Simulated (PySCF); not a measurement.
Isomers of C5H12O side by side.

PySCF, wB97X-D/def2-SVPD, density fitting, gas phase; each molecule at its own PBE0-D3(BJ)/def2-SVP geometry, one conformer. Singlet excitations by full TDDFT with frozen cores, triplets by Tamm–Dancoff TDDFT and ionisation energies by ΔSCF, from the lowest of the holes tried. 

Torsions of the conformers computed, which needn't be the lowest (atom-mapped SMILES):
- `[CH3:1][CH:2]([CH3:3])[CH2:4][CH2:5][OH:6]`: C1–C2–C4–C5 173°, C2–C4–C5–O6 180°, H–O6–C5–C4 59°
- `[CH3:1][CH2:2][CH2:3][O:4][CH2:5][CH3:6]`: C1–C2–C3–O4 180°, C2–C3–O4–C5 180°, C3–O4–C5–C6 -179°
- `[CH3:1][CH2:2][CH2:3][CH2:4][CH2:5][OH:6]`: C1–C2–C3–C4 180°, C2–C3–C4–C5 -179°, C3–C4–C5–O6 -177°, H–O6–C5–C4 -60°
- `[CH3:1][O:2][C:3]([CH3:4])([CH3:5])[CH3:6]`: C1–O2–C3–C4 60°
- `[CH3:1][CH2:2][C@H:3]([CH3:4])[CH2:5][OH:6]`: C1–C2–C3–C4 -175°, C2–C3–C5–O6 56°, H–O6–C5–C3 62°
- `[CH3:1][CH2:2][C@H:3]([CH3:4])[O:5][CH3:6]`: C1–C2–C3–C4 -177°, C2–C3–O5–C6 -161°
- `[CH3:1][CH2:2][C:3]([CH3:4])([CH3:5])[OH:6]`: C1–C2–C3–C4 -177°, H–O6–C3–C2 -63°

Reference: `CC(C)CCO`, with HOMO energy -9.78 eV, LUMO energy 2.28 eV, lowest singlet excitation 7.29 eV, lowest triplet excitation 7.05 eV, mean polarisability 68.1 au, dipole moment 1.83 D and vertical ionisation energy 10.26 eV.

Changes against it:

```json
{"molecule": "COC(C)(C)C", "Δ electronic energy (kcal/mol)": "+6.1", "Δ HOMO energy (eV)": "+0.56", "Δ LUMO energy (eV)": "0.00", "Δ lowest singlet excitation (eV)": "+0.16", "Δ lowest triplet excitation (eV)": "+0.35", "Δ mean polarisability (au)": "-0.4", "Δ dipole moment (D)": "-0.56", "Δ vertical ionisation energy (eV)": "-0.77"}
{"molecule": "CC[C@H](C)CO", "Δ electronic energy (kcal/mol)": "+0.1", "Δ HOMO energy (eV)": "+0.04", "Δ LUMO energy (eV)": "-0.15", "Δ lowest singlet excitation (eV)": "-0.01", "Δ lowest triplet excitation (eV)": "-0.01", "Δ mean polarisability (au)": "-0.6", "Δ dipole moment (D)": "-0.14", "Δ vertical ionisation energy (eV)": "-0.11"}
{"molecule": "CC[C@H](C)OC", "Δ electronic energy (kcal/mol)": "+7.0", "Δ HOMO energy (eV)": "+0.51", "Δ LUMO energy (eV)": "+0.12", "Δ lowest singlet excitation (eV)": "+0.19", "Δ lowest triplet excitation (eV)": "+0.34", "Δ mean polarisability (au)": "+0.2", "Δ dipole moment (D)": "-0.66", "Δ vertical ionisation energy (eV)": "-0.69"}
{"molecule": "CCC(C)(C)O", "Δ electronic energy (kcal/mol)": "-5.1", "Δ HOMO energy (eV)": "+0.06", "Δ LUMO energy (eV)": "-0.19", "Δ lowest singlet excitation (eV)": "+0.01", "Δ lowest triplet excitation (eV)": "+0.05", "Δ mean polarisability (au)": "-0.5", "Δ dipole moment (D)": "-0.24", "Δ vertical ionisation energy (eV)": "-0.24"}
```

Rows whose labels were lost:

| row | Δ electronic energy (kcal/mol) | Δ HOMO energy (eV) | Δ LUMO energy (eV) | Δ lowest singlet excitation (eV) | Δ lowest triplet excitation (eV) | Δ mean polarisability (au) | Δ dipole moment (D) | Δ vertical ionisation energy (eV) |
| --- | --- | --- | --- | --- | --- | --- | --- | --- |
| P | +5.8 | +0.50 | +0.18 | +0.11 | +0.29 | +1.5 | -0.82 | -0.64 |
| Q | -0.1 | 0.00 | +0.04 | -0.01 | -0.01 | +0.6 | -0.02 | +0.01 |

**Question.** Which row belongs to which of `CCCOCC` and `CCCCCO`?

**Answer.** P = `CCCOCC` and Q = `CCCCCO`. P and Q are told apart most clearly by the vertical ionisation energy (-0.64 against +0.01 eV).

The pairwise dispersion term of wB97X-D wasn't added to the energies; at a given geometry it leaves orbitals and properties as they are.

Run times: 7 timed runs behind this (TDDFT wB97X-D/def2-SVPD; inputs of 18 atoms) needed 65 s to 4.3 min of wall time each (median 2.5 min), on one thread of Arm Neoverse N1 or Arm Neoverse V2 (where recorded). Some hosts were shared, so the times are rough.
